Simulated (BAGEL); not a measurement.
**MgNH3O (SMILES [NH2][Mg][OH]) at HF/STO-3G (density fitting with qzvpp-jkfit)**

Aim: the vertical ionisation energy of MgNH3O at HF/STO-3G (density fitting with qzvpp-jkfit), from 2 runs. 

The results are computed with BAGEL 1.2.2.

**1. The structure to begin with**

The species is MgNH3O (6 atoms), meant as a singlet with charge 0. SMILES: `[NH2][Mg][OH]`. The shape is that of a PBE0-D4/def2-TZVP optimisation.

Bond lengths: N1–Mg2 1.882 Å, Mg2–O3 1.770 Å, N1–H4 1.009 Å, N1–H5 1.009 Å, O3–H6 0.948 Å. Angles: N1–Mg2–O3 177.6°, Mg2–N1–H4 126.4°, Mg2–N1–H5 126.4°, Mg2–O3–H6 156.3°, H4–N1–H5 107.2°.

**2. A single-point energy at HF/STO-3G (density fitting with qzvpp-jkfit)**

File hf.json:

```json
{ "bagel" : [

{
  "title" : "molecule",
  "basis" : "sto-3g",
  "df_basis" : "qzvpp-jkfit",
  "angstrom" : "true",
  "geometry" : [
    { "atom" : "N", "xyz" : [      -1.071900,       0.333800,      -0.957900 ] },
    { "atom" : "Mg", "xyz" : [       0.300000,      -0.141800,       0.238900 ] },
    { "atom" : "O", "xyz" : [       1.586400,      -0.657900,       1.340000 ] },
    { "atom" : "H", "xyz" : [      -0.953800,       0.649000,      -1.908700 ] },
    { "atom" : "H", "xyz" : [      -2.063000,       0.307800,      -0.772800 ] },
    { "atom" : "H", "xyz" : [       2.244400,      -0.555000,       2.014100 ] }
  ]
},

{ "title" : "hf" },

{ "title" : "print", "file" : "orbitals.molden", "orbitals" : "true" }

]}
```

Launch:

```console
$ BAGEL_NUM_THREADS=1 BAGEL hf.json > hf.out
```

The log of the run:

```text
* using 1 threads per process

  ===============================================================
  ===============================================================

  *** Geometry ***

  { "atom" : "N", "xyz" : [     -2.025597,      0.630791,     -1.810169 ] },
  { "atom" : "Mg", "xyz" : [      0.566918,     -0.267963,      0.451456 ] },
  { "atom" : "O", "xyz" : [      2.997862,     -1.243251,      2.532233 ] },
  { "atom" : "H", "xyz" : [     -1.802421,      1.226432,     -3.606920 ] },
  { "atom" : "H", "xyz" : [     -3.898505,      0.581658,     -1.460380 ] },
  { "atom" : "H", "xyz" : [      4.241301,     -1.048798,      3.806097 ] },

  Number of auxiliary basis functions:      320

  Since a DF basis is specified, we compute 2- and 3-index integrals:
    o Being stored without compression. Storage requirement is 0.001 GB

  Number of basis functions:       22
  Number of electrons      :       30

    * METHOD: MOLECULE                             0.06

  *** RHF ***

  === Nuclear Repulsion ===
    82.8022928273

      * DIIS with orbital gradients will be used.

  === RHF iteration (sto-3g) ===
      0       -326.32792260          0.02695566           0.01
      1       -326.43284091          0.00525988           0.01
      2       -326.43736220          0.00100021           0.01
      3       -326.43758147          0.00013491           0.01
      4       -326.43758724          0.00003372           0.01
      5       -326.43758764          0.00000491           0.01
      6       -326.43758765          0.00000146           0.01
      7       -326.43758765          0.00000051           0.01
      8       -326.43758765          0.00000007           0.01
      9       -326.43758765          0.00000001           0.01
     10       -326.43758765          0.00000000           0.01
    * SCF iteration converged.

    * Permanent dipole moment:
           (   -0.026731,    -0.208894,    -0.089185) a.u.

    * METHOD: HF                                   0.11

    * METHOD: PRINT                                0.00

  ===============================================================
```

It took 0.32 s on 1 thread of Arm Neoverse V1, shared host; peak memory 0.083 GiB.

**3. The doublet cation at the same level**

File input.json:

```json
{ "bagel": [

{
  "title": "molecule",
  "basis": "sto-3g",
  "df_basis": "qzvpp-jkfit",
  "angstrom": true,
  "geometry": [
    { "atom": "N", "xyz": [      -1.071900,       0.333800,      -0.957900 ] },
    { "atom": "Mg", "xyz": [       0.300000,      -0.141800,       0.238900 ] },
    { "atom": "O", "xyz": [       1.586400,      -0.657900,       1.340000 ] },
    { "atom": "H", "xyz": [      -0.953800,       0.649000,      -1.908700 ] },
    { "atom": "H", "xyz": [      -2.063000,       0.307800,      -0.772800 ] },
    { "atom": "H", "xyz": [       2.244400,      -0.555000,       2.014100 ] }
  ]
},

{
  "title": "uhf",
  "charge": 1,
  "nopen": 1
},

{
  "title": "print",
  "file": "orbitals.molden",
  "orbitals": true
}

]}
```

Launch:

```console
$ BAGEL_NUM_THREADS=1 BAGEL input.json > input.out
```

The log of the run:

```text
* using 1 threads per process

  ===============================================================
  ===============================================================

  *** Geometry ***

  { "atom" : "N", "xyz" : [     -2.025597,      0.630791,     -1.810169 ] },
  { "atom" : "Mg", "xyz" : [      0.566918,     -0.267963,      0.451456 ] },
  { "atom" : "O", "xyz" : [      2.997862,     -1.243251,      2.532233 ] },
  { "atom" : "H", "xyz" : [     -1.802421,      1.226432,     -3.606920 ] },
  { "atom" : "H", "xyz" : [     -3.898505,      0.581658,     -1.460380 ] },
  { "atom" : "H", "xyz" : [      4.241301,     -1.048798,      3.806097 ] },

  Number of auxiliary basis functions:      320

  Since a DF basis is specified, we compute 2- and 3-index integrals:
    o Being stored without compression. Storage requirement is 0.001 GB

  Number of basis functions:       22
  Number of electrons      :       30

    * METHOD: MOLECULE                             0.07

  *** Open-shell HF ***

  === Nuclear Repulsion ===
    82.8022928273

      * DIIS with orbital gradients will be used.

  === UHF iteration (sto-3g) ===
      0       -326.18832055          0.05319241           0.01
      1       -326.29597997          0.01499566           0.01
      2       -326.30522140          0.00456022           0.01
      3       -326.30615400          0.00078454           0.01
      4       -326.30633418          0.00013008           0.01
      5       -326.30636306          0.00005011           0.01
      6       -326.30637401          0.00001241           0.01
      7       -326.30637575          0.00000329           0.01
      8       -326.30637614          0.00000123           0.01
      9       -326.30637621          0.00000075           0.01
     10       -326.30637624          0.00000037           0.01
     11       -326.30637624          0.00000021           0.01
     12       -326.30637624          0.00000008           0.01
     13       -326.30637624          0.00000002           0.01
     14       -326.30637624          0.00000001           0.01
    * SCF iteration converged.

    * S^2 (UHF) is 0.7592

    * Permanent dipole moment:
           (    2.119717,    -0.969763,     1.778322) a.u.

    * METHOD: UHF                                  0.19

    * METHOD: PRINT                                0.00

  ===============================================================
```

Wall time 0.4 s (1 thread of Arm Neoverse V1, shared host); peak memory 0.083 GiB.

**4. Results**

At HF/STO-3G (density fitting with qzvpp-jkfit):

```
                                          quantity          value
                      singlet MgNH3O: total energy  -326.43759 Eh
                     singlet MgNH3O: dipole moment         0.58 D
                       singlet MgNH3O: HOMO energy       -5.88 eV
                       singlet MgNH3O: LUMO energy       10.78 eV
                     singlet MgNH3O: HOMO–LUMO gap       16.66 eV
                      doublet cation: total energy  -326.30638 Eh
                              doublet cation: ⟨S²⟩          0.759
vertical ionisation energy (to the doublet cation)       3.570 eV
```

In words: The vertical ionisation energy comes to 3.57 eV (344 kJ/mol). The negative HOMO energy of the first species, 5.88 eV, lies 2.31 eV above that difference. In a minimal basis such a difference can be off by several eV, whatever the method.
